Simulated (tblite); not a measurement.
**AlH3SO (SMILES [OH][AlH][SH]), step by step**

Aim: a structure relaxation (GFN2-xTB), then the harmonic vibrations, then the response to a field, then the charge distribution of AlH3SO. 

Program for the calculation: tblite 0.8.0.

5 further runs of the same task are left out: 5 set aside as unsound or not needed.

## (1) The molecule

AlH3SO: 6 atoms, total charge 0, spin state singlet. SMILES: `[OH][AlH][SH]`. The coordinates come from a PBE0-D4/def2-TZVP relaxation. This is one conformer, not always the lowest. The run starts from this shape.

Bond lengths: O1–Al2 1.690 Å, Al2–S3 2.186 Å, O1–H4 0.955 Å, Al2–H5 1.569 Å, S3–H6 1.344 Å. Angles: O1–Al2–S3 122.3°, O1–Al2–H5 118.4°, S3–Al2–H5 119.3°, Al2–O1–H4 126.2°, Al2–S3–H6 94.2°.

## (2) A geometry optimisation at GFN2-xTB (run 1)

calc.py

```python
# GFN2-xTB geometry optimisation with ASE
import json
import numpy as np
from ase import Atoms
from tblite.ase import TBLite
from ase.units import Hartree
from ase.units import Debye
from ase.optimize import BFGSLineSearch

mol = Atoms(
    symbols=["O", "Al", "S", "H", "H", "H"],
    positions=[
        [-1.108900, -0.531100, -0.885000],
        [0.267100, 0.390800, -0.551000],
        [1.228200, 0.385700, 1.412200],
        [-1.564400, -1.105800, -0.273700],
        [0.868700, 1.276400, -1.698100],
        [0.351400, -0.480000, 1.949300],
    ],
)
start = mol.get_positions()

mol.calc = TBLite(method="GFN2-xTB", charge=0, accuracy=0.1, verbosity=0)
opt = BFGSLineSearch(mol, trajectory="opt.traj", logfile="-")
done = opt.run(fmax=0.005, steps=500)
print("converged:", done, "after", opt.nsteps, "steps")
print(f"E: {mol.get_potential_energy() / Hartree:.6f} Eh")
print(f"Dipole: {np.linalg.norm(mol.get_dipole_moment()) / Debye:.4f} D")
print("Charges:", np.round(mol.get_charges(), 4))
print("Final positions (angstrom):")
for a in mol:
    print(f"{a.symbol:<2} {a.x:12.6f} {a.y:12.6f} {a.z:12.6f}")
print(f"largest displacement {np.linalg.norm(mol.positions - start, axis=1).max():.4f} angstrom")
json.dump(dict(energy=mol.get_potential_energy(), forces=mol.get_forces().tolist(), dipole=mol.get_dipole_moment().tolist(), charges=mol.get_charges().tolist(),
               symbols=mol.get_chemical_symbols(), start=start.tolist(), final=mol.positions.tolist(), success=bool(done)), open("results.json", "w"))
```

On the command line:

```
python calc.py
```

What it wrote:

```text
Step[ FC]     Time          Energy          fmax
BFGSLineSearch:    0[  0] hh:mm:ss     -272.279756       1.1276
BFGSLineSearch:    1[  2] hh:mm:ss     -272.335381       0.7399
BFGSLineSearch:    2[  4] hh:mm:ss     -272.355635       0.8701
BFGSLineSearch:    3[  6] hh:mm:ss     -272.390938       0.6651
BFGSLineSearch:    4[  8] hh:mm:ss     -272.429792       1.3359
BFGSLineSearch:    5[  9] hh:mm:ss     -272.462652       1.8123
BFGSLineSearch:    6[ 10] hh:mm:ss     -272.498369       0.4587
BFGSLineSearch:    7[ 12] hh:mm:ss     -272.530757       1.1269
BFGSLineSearch:    8[ 14] hh:mm:ss     -272.542348       1.3788
BFGSLineSearch:    9[ 15] hh:mm:ss     -272.557256       0.4786
BFGSLineSearch:   10[ 16] hh:mm:ss     -272.570432       0.2971
BFGSLineSearch:   11[ 18] hh:mm:ss     -272.577181       0.5837
BFGSLineSearch:   12[ 19] hh:mm:ss     -272.582925       0.2118
BFGSLineSearch:   13[ 20] hh:mm:ss     -272.587922       0.1329
BFGSLineSearch:   14[ 21] hh:mm:ss     -272.589566       0.0781
BFGSLineSearch:   15[ 22] hh:mm:ss     -272.590463       0.0957
BFGSLineSearch:   16[ 23] hh:mm:ss     -272.591070       0.0535
BFGSLineSearch:   17[ 24] hh:mm:ss     -272.591460       0.0387
BFGSLineSearch:   18[ 25] hh:mm:ss     -272.591705       0.0232
BFGSLineSearch:   19[ 26] hh:mm:ss     -272.591814       0.0107
BFGSLineSearch:   20[ 27] hh:mm:ss     -272.591848       0.0104
BFGSLineSearch:   21[ 28] hh:mm:ss     -272.591860       0.0113
BFGSLineSearch:   22[ 29] hh:mm:ss     -272.591868       0.0081
BFGSLineSearch:   23[ 30] hh:mm:ss     -272.591870       0.0032
converged: True after 23 steps
E: -10.017567 Eh
Dipole: 3.3747 D
Charges: [-0.4685  0.4027 -0.3342  0.3153 -0.1137  0.1984]
Final positions (angstrom):
O     -1.052070    -0.603908    -0.573978
Al     0.269619     0.359681    -0.464605
S      1.390429     0.507214     1.418545
H     -1.823232    -1.125881    -0.745508
H      0.703924     1.145435    -1.682939
H      0.553430    -0.346541     2.002185
largest displacement 0.5385 angstrom
```

Run time: 0.58 s. Hardware: 1 thread of Arm Neoverse V2, shared host.

Step by step:

| step | energy from the first frame kept (eV) | largest force (eV/Å) |
| --- | --- | --- |
| 0 | 0.0000 | 1.1276 |
| 1 | -0.0556 | 0.7399 |
| 2 | -0.0759 | 0.8701 |
| 3 | -0.1112 | 0.6651 |
| 4 | -0.1500 | 1.3359 |
| 5 | -0.1829 | 1.8123 |
| 6 | -0.2186 | 0.4587 |
| 7 | -0.2510 | 1.1269 |
| 8 | -0.2626 | 1.3788 |
| 9 | -0.2775 | 0.4786 |
| 10 | -0.2907 | 0.2971 |
| 11 | -0.2974 | 0.5837 |
| 12 | -0.3032 | 0.2118 |
| 13 | -0.3082 | 0.1329 |
| 14 | -0.3098 | 0.0781 |
| 15 | -0.3107 | 0.0957 |
| 16 | -0.3113 | 0.0535 |
| 17 | -0.3117 | 0.0387 |
| 18 | -0.3119 | 0.0232 |
| 19 | -0.3121 | 0.0107 |
| 20 | -0.3121 | 0.0104 |
| 21 | -0.3121 | 0.0113 |
| 22 | -0.3121 | 0.0081 |
| 23 | -0.3121 | 0.0032 |

After the run. Bond lengths: O1–Al2 1.639 Å, Al2–S3 2.196 Å, O1–H4 0.947 Å, Al2–H5 1.513 Å, S3–H6 1.330 Å. Angles: O1–Al2–S3 120.5°, O1–Al2–H5 118.9°, S3–Al2–H5 120.6°, Al2–O1–H4 173.1°, Al2–S3–H6 90.7°.

## (3) Vibrational wavenumbers at GFN2-xTB (run 2)

start.xyz

```xyz
6

O     -1.052070    -0.603908    -0.573978
Al     0.269619     0.359681    -0.464605
S      1.390429     0.507214     1.418545
H     -1.823232    -1.125881    -0.745508
H      0.703924     1.145435    -1.682939
H      0.553430    -0.346541     2.002185
```

calc.py

```python
import json
import numpy as np
from ase.io import read
from tblite.ase import TBLite
from ase.units import Hartree
from ase.units import Debye
from ase.vibrations import Infrared
from ase.thermochemistry import IdealGasThermo

mol = read("start.xyz")
start = mol.get_positions()

mol.calc = TBLite(
    method="GFN2-xTB",
    charge=0,
    multiplicity=1,
    accuracy=0.1,
    verbosity=0,
)
print(f"Energy: {mol.get_potential_energy() / Hartree:.6f} Eh")
print(f"Dipole: {np.linalg.norm(mol.get_dipole_moment()) / Debye:.4f} D")
print("Charges:", np.round(mol.get_charges(), 4))
vib = Infrared(mol, delta=0.01, nfree=2)
vib.run()
vib.summary()
nvib = 3 * len(mol) - 6
keep = np.sort(np.argsort(np.abs(vib.get_energies()))[-nvib:])  # drop translations and rotations, keep imaginary modes
hnu = vib.get_energies()[keep]
thermo = IdealGasThermo(vib_energies=hnu, potentialenergy=mol.get_potential_energy(), atoms=mol, geometry="nonlinear",
                        symmetrynumber=1, spin=0.0, ignore_imag_modes=True)
G = thermo.get_gibbs_energy(temperature=298.15, pressure=100000.0)
H, S = thermo.get_enthalpy(298.15, verbose=False), thermo.get_entropy(298.15, 100000.0, verbose=False)
json.dump(dict(energy=mol.get_potential_energy(), forces=mol.get_forces().tolist(), dipole=mol.get_dipole_moment().tolist(), charges=mol.get_charges().tolist(),
               symbols=mol.get_chemical_symbols(), start=start.tolist(), final=mol.positions.tolist(), hnu=[[e.real, e.imag] for e in hnu], G=G, H=H, S=S, zpe=thermo.get_ZPE_correction(), intensities=vib.intensities[keep].tolist()), open("results.json", "w"))
```

On the command line:

```
python calc.py
```

What it wrote:

```text
Energy: -10.017567 Eh
Dipole: 3.3747 D
Charges: [-0.4685  0.4027 -0.3342  0.3153 -0.1137  0.1984]
-------------------------------------
 Mode    Frequency        Intensity
  #    meV     cm^-1   (D/Å)^2 amu^-1
-------------------------------------
  0    1.8i     14.3i     0.1828
  1    0.5i      3.9i     0.0690
  2    0.4i      3.4i     0.0229
  3    0.0       0.0      0.0000
  4    0.0       0.0      0.0000
  5    0.0       0.1      0.0000
  6   11.2      90.7      0.7463
  7   19.4     156.4      0.2612
  8   52.2     420.7      1.5514
  9   52.8     426.1      1.4573
 10   59.4     478.9      0.5674
 11   60.4     487.2      3.5150
 12   62.5     503.9      1.5580
 13   77.7     626.6      4.4442
 14  111.8     901.4      3.7809
 15  239.8    1933.9      6.6399
 16  295.9    2386.8      2.0621
 17  466.9    3765.5      1.0223
-------------------------------------
Zero-point energy: 0.755 eV
Static dipole moment: 3.375 D
Maximum force on atom in `equilibrium`: 0.0032 eV/Å

Enthalpy components at T = 298.15 K:
===============================
Enthalpy components at T = 298.15 K:
===============================
E_pot               -272.592 eV
E_ZPE                  0.755 eV
Cv_trans (0->T)        0.039 eV
Cv_rot (0->T)          0.039 eV
Cv_vib (0->T)          0.078 eV
-------------------------------
U                   -271.682 eV
===============================
(C_v -> C_p)           0.026 eV
-------------------------------
H                   -271.656 eV
===============================

Entropy components at T = 298.15 K and P = 100000.0 Pa:
=================================================
{"":15s}{"S":13s}     {"T*S:13s}
S_trans (1 bar)    0.0016915 eV/K        0.504 eV
S_rot              0.0010666 eV/K        0.318 eV
S_elec             0.0000000 eV/K        0.000 eV
S_vib              0.0004596 eV/K        0.137 eV
S (1 bar -> P)    -0.0000000 eV/K       -0.000 eV
-------------------------------------------------
S                  0.0032177 eV/K        0.959 eV
=================================================

Free energy components at T = 298.15 K and P = 100000.0 Pa:
=======================
    H       -271.656 eV
 -T*S         -0.959 eV
-----------------------
    G       -272.616 eV
=======================
```

Run time: 0.87 s. Hardware: 1 thread of Arm Neoverse V2, shared host.

## (4) The response to a field at GFN2-xTB (run 3)

molecule.xyz

```xyz
6

O     -1.052070    -0.603908    -0.573978
Al     0.269619     0.359681    -0.464605
S      1.390429     0.507214     1.418545
H     -1.823232    -1.125881    -0.745508
H      0.703924     1.145435    -1.682939
H      0.553430    -0.346541     2.002185
```

run.py

```python
import json
import numpy as np
from tblite.interface import Calculator
from tblite.library import ffi
from tblite.interface import symbols_to_numbers

symbols = list(map(str, np.loadtxt("molecule.xyz", skiprows=2, usecols=0, dtype=str, ndmin=1)))
numbers = np.array(symbols_to_numbers(symbols))
positions = np.loadtxt("molecule.xyz", skiprows=2, usecols=(1, 2, 3), ndmin=2) / 0.529177210903

def dipole(field):
    xtb = Calculator("GFN2-xTB", numbers, positions, charge=0, uhf=0)
    xtb.set("verbosity", 0)
    xtb.set("accuracy", 0.01)
    xtb.add("electric-field", ffi.new("double[3]", list(field)))
    return xtb.singlepoint()

F = 0.001  # field step, atomic units
res = dipole([0.0, 0.0, 0.0])
alpha = np.array([(dipole(F * v).get('dipole') - dipole(-F * v).get('dipole')) / (2 * F) for v in np.eye(3)])
print(f"E = {res.get('energy'):.8f} Eh")
print("polarizability tensor (bohr^3)")
for row in alpha:
    print("".join(f"{v:12.4f}" for v in row))
w = np.linalg.eigvalsh((alpha + alpha.T) / 2)
print("principal values", np.round(w, 3), " isotropic %.3f" % w.mean())
out = {k: np.asarray(res.get(k)).tolist() for k in ("energy", "gradient", "charges", "dipole", "orbital-energies", "orbital-occupations")}
out.update(symbols=symbols, positions=(positions * 0.529177210903).tolist(), alpha=alpha.tolist())
json.dump(out, open("results.json", "w"))
```

On the command line:

```
python run.py
```

What it wrote:

```text
E = -10.01756655 Eh
polarizability tensor (bohr^3)
     46.9923      8.2726      9.5173
      8.2726     38.9389     -3.2953
      9.5173     -3.2951     59.5778
principal values [31.421 49.347 64.741]  isotropic 48.503
```

Wall time 0.12 s (1 thread of Arm Neoverse V2, shared host).

## (5) The charge distribution at GFN2-xTB (run 4)

Edit molecule.xyz of step 4 so:

```diff
@@ -1,3 +1,3 @@
 6
-
+start geometry
 O     -1.052070    -0.603908    -0.573978
```

xtb_job.py

```python
import json
import numpy as np
from tblite.interface import Calculator
from tblite.interface import symbols_to_numbers

symbols = list(map(str, np.loadtxt("molecule.xyz", skiprows=2, usecols=0, dtype=str, ndmin=1)))
numbers = np.array(symbols_to_numbers(symbols))
positions = np.loadtxt("molecule.xyz", skiprows=2, usecols=(1, 2, 3), ndmin=2) / 0.5291772

tb = Calculator("GFN2-xTB", numbers, positions, charge=0, uhf=0)
tb.set("verbosity", 0)
tb.add("bond-orders")
tb.add("molecular-multipoles")
res = tb.singlepoint()

thr = 0.1
print(f"total energy: {res.get('energy') * 2625.4996:.8f} kJ/mol")
eps = np.atleast_2d(res.get("orbital-energies")) * 27.211386
occ = np.atleast_2d(res.get("orbital-occupations"))
filled = occ.sum(axis=0) if eps.shape[0] == 1 else occ[0]
homo = np.nonzero(filled > 0.5)[0].max()
print("  MO   occupation   energy/eV")
for i in range(max(0, homo - 4), min(eps.shape[1], homo + 5)):
    print(f"{i + 1:4d} {filled[i]:10.4f} {eps[0, i]:12.4f}")
mu = res.get("dipole") * 2.541746
print(f"|mu|: {np.linalg.norm(mu):.4f} D, components " + " ".join(f"{c:.4f}" for c in mu))
q = res.get("charges")
print("atom     charge    atomic energy/Eh")
for i, (s, e) in enumerate(zip(symbols, res.get("energies"))):
    print(f"{s:<2}{i + 1:<3} {q[i]:9.4f} {e:14.6f}")
bo = res.get("bond-orders")
bo = bo[..., 0] if bo.ndim == 3 else bo
print("Bond orders above {}:".format(thr))
for i in range(len(symbols)):
    for k in range(i):
        if bo[i, k] > thr:
            print(f"  {symbols[k]}{k + 1}-{symbols[i]}{i + 1}  {bo[i, k]:.3f}")
print("traceless quadrupole (xx xy yy xz yz zz, e bohr^2):", np.round(res.get("quadrupole"), 4))
out = {k: np.asarray(res.get(k)).tolist() for k in ("energy", "gradient", "charges", "dipole", "orbital-energies", "orbital-occupations", "bond-orders", "energies", "quadrupole")}
out.update(symbols=symbols, positions=(positions * 0.529177210903).tolist())
json.dump(out, open("results.json", "w"))
```

On the command line:

```
python xtb_job.py
```

What it wrote:

```text
total energy: -26301.11697329 kJ/mol
  MO   occupation   energy/eV
   5     2.0000     -13.2913
   6     2.0000     -13.1008
   7     2.0000     -12.7737
   8     2.0000     -10.8780
   9     2.0000     -10.6365
  10     0.0000      -6.4733
  11     0.0000      -4.7710
  12     0.0000      -4.2438
  13     0.0000      -3.1770
|mu|: 3.3746 D, components -2.7415 -1.7376 -0.9236
atom     charge    atomic energy/Eh
O 1     -0.4685      -4.126779
Al2      0.4027      -1.154492
S 3     -0.3342      -3.421425
H 4      0.3153      -0.421340
H 5     -0.1137      -0.501088
H 6      0.1984      -0.392443
Bond orders above 0.1:
  O1-Al2  1.393
  Al2-S3  1.200
  O1-H4  0.858
  Al2-H5  0.874
  S3-H6  0.883
traceless quadrupole (xx xy yy xz yz zz, e bohr^2): [ 0.191  -0.1057  2.6057 -6.4376 -2.1019 -2.7967]
```

It took 0.12 s on 1 thread of Arm Neoverse V2, shared host.

Atomic charges (e):

| atom | Mulliken |
| --- | --- |
| O1 | -0.468 |
| Al2 | +0.403 |
| S3 | -0.334 |
| H4 | +0.315 |
| H5 | -0.114 |
| H6 | +0.198 |

## (6) What came out

| quantity | value |
| --- | --- |
| run 1, GFN2-xTB: total energy at the end | -10.01757 Eh |
| run 1, GFN2-xTB: dipole moment | 3.37 D |
| run 2, GFN2-xTB: largest force on an atom | 0.003 eV/Å |
| run 2, GFN2-xTB: lowest harmonic wavenumber | 91 cm⁻¹ |
| run 2, GFN2-xTB: highest harmonic wavenumber | 3765 cm⁻¹ |
| run 2, GFN2-xTB: zero-point energy | 72.8 kJ/mol |
| run 2, GFN2-xTB: ideal-gas entropy at 298.15 K and 100000 Pa (symmetry number 1 as used) | 74.2 cal/(mol K) |
| run 3, GFN2-xTB: HOMO energy | -10.64 eV |
| run 3, GFN2-xTB: LUMO energy | -6.47 eV |
| run 3, GFN2-xTB: HOMO–LUMO gap | 4.16 eV |
| run 3, GFN2-xTB: mean static polarisability | 48.5 bohr³ |

In words: The optimisation (run 1, GFN2-xTB) took 23 steps and changed the energy by -0.312 eV. All 12 modes (run 2, GFN2-xTB) are real, so the shape is a minimum at this level. Mulliken charges (run 2, GFN2-xTB) run from -0.47 on O1 to +0.40 on Al2. Mulliken charges (run 3, GFN2-xTB) run from -0.47 on O1 to +0.40 on Al2.
